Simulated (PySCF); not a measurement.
# [AlH4]− (SMILES [H][Al-]([H])([H])[H]) at 5 levels

Aim: a comparison of 5 runs (B3LYP/STO-3G, UPBE0/STO-3G, MP2/STO-3G, UMP2/STO-3G, FCI/STO-3G) of [AlH4]−. The job is set up through a Python script.

The calculation is run with PySCF 2.14.0.

12 further runs of the same task are left out: 1 that didn't finish, 11 set aside as unsound or not needed.

### 1 The system as given

The species is [AlH4]− (5 atoms), meant as a singlet with charge -1. SMILES: `[H][Al-]([H])([H])[H]`. The Al1–H3 distance was set to 2.931 Å, away from the relaxed value. At this shape a bond of the SMILES string is far longer than usual.

Bond lengths: Al1–H2 1.627 Å, Al1–H4 1.628 Å, Al1–H5 1.628 Å. Angles: H2–Al1–H4 109.4°, H2–Al1–H5 109.6°, H4–Al1–H5 109.6°.

### 2 A single-point energy at B3LYP/STO-3G (run 1)

The input, run.py:

```python
from pyscf import gto, dft

mol = gto.M(
    atom='''
Al      -1.226623      -0.012344       0.442279
H       -1.212313      -0.030584       2.069359
H        1.530040       0.013000      -0.552880
H       -1.999083       1.322856      -0.077851
H       -1.992713      -1.337984      -0.111761
''',
    verbose=3,
    max_memory=1860,
    basis='sto-3g',
    charge=-1,
    spin=0,
)

mf = dft.RKS(mol, xc='b3lyp')
mf.conv_tol = 1e-10
mf.grids.level = 5
mf.kernel()
if not mf.converged:
    mf = mf.newton().run(mf.mo_coeff, mf.mo_occ)

e_tot = mf.e_tot
print(f'total energy: {e_tot:.8f} hartree')
```

On the command line:

```console
OMP_NUM_THREADS=1 python run.py
```

Log:

```text
converged SCF energy = -241.599458120315
total energy: -241.59945812 hartree
```

It took 2 s on 1 thread of Arm Neoverse V2, shared host; peak memory 0.17 GiB.

### 3 The energy at UPBE0/STO-3G (run 2)

The input, start.xyz:

```xyz
5
AlH4
Al    -1.226623    -0.012344     0.442279
H     -1.212313    -0.030584     2.069359
H      1.530040     0.013000    -0.552880
H     -1.999083     1.322856    -0.077851
H     -1.992713    -1.337984    -0.111761
```

The input, input.py:

```python
from pyscf import gto, dft

mol = gto.M(
    atom='start.xyz',
    max_memory=1860,
    spin=0,
    verbose=3,
    charge=-1,
    basis='sto-3g',
)

mf = dft.UKS(mol, xc='pbe0')
mf.conv_tol = 1e-10
mf.grids.level = 5
mf.kernel()
if not mf.converged:
    mf = mf.newton().run(mf.mo_coeff, mf.mo_occ)
for _ in range(3):
    mo, _, stable, _ = mf.stability(return_status=True)
    if stable:
        break
    mf.kernel(mf.make_rdm1(mo, mf.mo_occ))

e_final = mf.e_tot
print(f'total energy: {e_final:.8f} hartree')
```

On the command line:

```console
OMP_NUM_THREADS=1 python input.py
```

Log:

```text
converged SCF energy = -241.447553911531  <S^2> = 2.7624125e-11  2S+1 = 1
<class 'pyscf.dft.uks.UKS'> wavefunction is stable in the internal stability analysis
total energy: -241.44755391 hartree
```

Run time: 4.5 s. Hardware: 1 thread of Arm Neoverse V2, shared host; peak memory 0.35 GiB.

Runs 3 to 4 aren't shown in full; the table further down has their settings and results.

### 4 A single-point energy at FCI/STO-3G (run 5)

The input, calc.py:

```python
from pyscf import gto, scf, mcscf
from pyscf import fci

molecule = gto.Mole()
molecule.atom = '''
Al  -1.226623  -0.012344   0.442279
H   -1.212313  -0.030584   2.069359
H    1.530040   0.013000  -0.552880
H   -1.999083   1.322856  -0.077851
H   -1.992713  -1.337984  -0.111761
'''
molecule.max_memory = 1860
molecule.basis = 'sto-3g'
molecule.charge = -1
molecule.verbose = 4
molecule.build()

mf = scf.RHF(molecule)
mf.conv_tol = 1e-10
mf.kernel()
if not mf.converged:
    mf = mf.newton().run(mf.mo_coeff, mf.mo_occ)

cas = mcscf.CASCI(mf, mf.mo_coeff.shape[-1] - 5, (molecule.nelec[0] - 5, molecule.nelec[1] - 5))  # full CI above the frozen core
cas.fcisolver = fci.direct_spin0.FCI(molecule)  # even spin states alone
cas.kernel()
print('<S^2> = %.4f' % cas.fcisolver.spin_square(cas.ci, cas.ncas, cas.nelecas)[0])
etot = cas.e_tot
print('E = %.10f Eh' % etot)
```

On the command line:

```console
OMP_NUM_THREADS=1 python calc.py
```

Log:

```text
PySCF version 2.14.0

[... 55 lines left out ...]
converged SCF energy = -240.937238482987
[... 1 line left out ...]
******** <class 'pyscf.mcscf.casci.CASCI'> ********
CAS (4e+4e, 8o), ncore = 5, nvir = 0
natorb = False
canonicalization = True
sorting_mo_energy = False
******** <class 'pyscf.fci.direct_spin0.FCISolver'> ********
max. cycles = 100
conv_tol = 1e-10
davidson only = False
linear dependence = 1e-14
level shift = 0.001
max iter space = 12
nroots = 1
pspace_size = 400
spin = None
Density matrix diagonal elements [1.97774868 1.97110875 1.97112286 1.78396552 0.22526714 0.02912114
 0.0208369  0.02082902]
CASCI converged
CASCI E = -241.023988394609  E(CI) = -8.25112347656281  S^2 = 0.0000000
<S^2> = 0.0000
E = -241.0239883946 Eh
```

It took 0.66 s on 1 thread of Arm Neoverse V2, shared host; peak memory 0.12 GiB.

### 5 All runs side by side

```tsv
run	level	follow instability	integration grid	energy (Eh)	HOMO energy (eV)	LUMO energy (eV)	HOMO–LUMO gap (eV)	wall time
1	B3LYP/STO-3G	–	5	-241.599458	5.51	9.43	3.92	2 s
2	UPBE0/STO-3G	yes	5	-241.447554	5.49	9.75	4.26	4.5 s
3	MP2/STO-3G	–	–	-240.993081	3.55	13.00	9.45	0.6 s
4	UMP2/STO-3G	yes	–	-240.989859	4.37	13.16	8.79	0.66 s
5	FCI/STO-3G	–	–	-241.023988	3.55	13.00	9.45	0.66 s
```

### 6 Outcome

| quantity | value |
| --- | --- |
| run 5: total energy | -241.02399 Eh |
| run 5: HOMO energy (Hartree–Fock orbitals) | 3.55 eV |
| run 5: LUMO energy (Hartree–Fock orbitals) | 13.00 eV |
| run 5: HOMO–LUMO gap (to an unbound level, set by the basis) | 9.45 eV |
| run 5: correlation energy (5 core orbitals frozen) | -86.7 mEh |

What this shows: Against full CI in this basis: MP2 +30.9 mEh; UMP2 +34.1 mEh. Totals of different functionals can't be ranked against each other. In runs 1, 2, 3, 4, 5 the HOMO lies above zero, so the outermost electron may be held by the basis alone. In runs 1, 2, 3, 4, 5 the basis is minimal, so the values are rough. Spin contamination of the reference: run 4 ⟨S²⟩ = 0.64. Where it is this large, the reference is a mixture of spin states, and values that rest on it are in doubt. All runs together took 8.4 s, the longest 4.5 s.
